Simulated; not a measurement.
1T (CdI2-type) TaS₂ was calculated with r²SCAN+rVV10 (plane waves, PAW) in the undistorted three-atom cell. This leaves out the charge-density wave of the real crystal, which is insulating at low temperature, so the zero gaps below hold for the undistorted structure only.

Rigid layers of the crystal as relaxed at this level are moved apart or together:

```csv
run,k mesh,layer repeat (Å),energy against free layers (meV/Å²),gap on the mesh (eV)
1,12×12×6,5.6,-19.17,0.000
2,12×12×6,5.75,-22.41,0.000
3,12×12×6,5.9,-23.59,0.000
4,12×12×6,6.1,-23.17,0.000
5,12×12×6,6.4,-20.38,0.000
6,12×12×6,6.9,-14.59,0.000
7,12×12×4,7.9,-6.90,0.000
8,12×12×4,9.9,-2.14,0.000
```

The lowest energy of these points lies at a layer repeat of 5.90 Å.

Spin–orbit coupling is not included.
